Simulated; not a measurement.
A run for the program: U-CCSD(T)/cc-pVDZ on BF3 (SMILES FB(F)F), a point of a bond scan (R = 1.776 Å).

Input:
```yaml
crystal:
  periodic: [false, false, false]
  atoms:
    - {symbol: F, position_ang: [1.59461113, -0.77857552, 0.07491897]}
    - {symbol: B, position_ang: [0.00000000, 0.00000000, -0.00000000]}
    - {symbol: F, position_ang: [-1.08952367, -0.73571051, -0.05074311]}
    - {symbol: F, position_ang: [-0.09166976, 1.31243313, -0.00475242]}
basis:
  gaussian:
    orbitals: cc-pVDZ
correlation: {method: ccsd_t, electrons: outside_noble_gas}
scf: {omitted_lower_state_checks: [cluster_reference]}
magnetization: {spin_polarized: true, initial_magnetization: 0}
```

The log:

```
WARN dft: RAYON_NUM_THREADS=2 ignored (pool sized by the plan → 2); use --threads N
Functional definition: HF
these checks for a lower state are left out or cut short: cluster_reference
integrals: 0.04 GiB planned
515 factors; integrals over basis functions are off by at most 7.1e-4 eV
mean field: 0.14 GiB planned
mean field evaluation 1: about -8788.9056 eV, gradient 2.8e1 eV
mean field evaluation 2: about -8788.9821 eV, gradient 2.8e1 eV
mean field evaluation 4: about -8792.1115 eV, gradient 1.8e0 eV
mean field evaluation 8: about -8792.1537 eV, gradient 2.6e-1 eV
mean field evaluation 16: about -8792.1543 eV, gradient 2.6e-6 eV
mean field -8792.15434862 eV, -323.1057127754 hartree, gradient 2.6e-6 eV, S^2 0.000000; 0 other end points of the search recorded, 0 dependent functions left out
4 core orbitals not correlated
reference -8792.15434862 eV, -323.1057127754 hartree; 12, 12 occupied and 40, 40 virtual orbitals, 515 factors
second order -17.77542702 eV of doubles, -0.00000000 eV of singles
coupled cluster: 0.17 GiB planned
cycle   1  -17.38241163 eV  change    3.9e-1 eV  update   1.1e-1
cycle   2  -17.77745458 eV  change   -4.0e-1 eV  update   3.4e-2
cycle   3  -17.88709999 eV  change   -1.1e-1 eV  update   1.8e-2
cycle   4  -17.88673152 eV  change    3.7e-4 eV  update   4.2e-3
cycle   5  -17.88076202 eV  change    6.0e-3 eV  update   1.8e-3
cycle   6  -17.88046765 eV  change    2.9e-4 eV  update   5.4e-4
cycle   7  -17.88064914 eV  change   -1.8e-4 eV  update   1.9e-4
cycle   8  -17.88060627 eV  change    4.3e-5 eV  update   6.7e-5
cycle   9  -17.88060327 eV  change    3.0e-6 eV  update   2.6e-5
perturbative correction -0.36015216 eV, -0.0132353478 hartree
Total energy: -8810.39510405 eV, -323.7760481737 hartree
Checks for a lower state left out: cluster_reference
```

The run converged.

Cost: very roughly 2.1 core-seconds.
